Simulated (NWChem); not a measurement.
Correlation energy of acetic acid (C2H4O2)

SMILES: CC(=O)O
```xyz
8

C      1.3480     0.3505     0.0000
C     -0.0703    -0.1359     0.0000
O     -0.9451     0.8829     0.0000
O     -0.4204    -1.2855     0.0000
H      2.0306    -0.5058     0.0000
H      1.5274     0.9785    -0.8848
H      1.5274     0.9785     0.8848
H     -1.8277     0.4815     0.0000
```
Charge 0, spin multiplicity 1.

The numbers come from NWChem runs, not from measurements. All single points use one geometry, from PBE0/def2-SVP, a minimum by its harmonic frequencies. It is one conformer; others weren't searched.

Basis set: 6-311G**. Each correlation energy counts from its own Hartree-Fock reference.

The correlated methods keep 4 core orbitals frozen. The Pople sets run with spherical d functions. Coupled-cluster values serve here as a point of comparison, not as the truth.

Q: One of these methods gave a correlation energy of -701.2 mHa. Which?
A) CCSD(T)
B) CCSD
C) CR-CCSD[T]
D) CCSD+T(CCSD)

A: B, CCSD. The others give -721.0 (CR-CCSD[T]), -726.0 (CCSD(T)), -727.7 (CCSD+T(CCSD)).
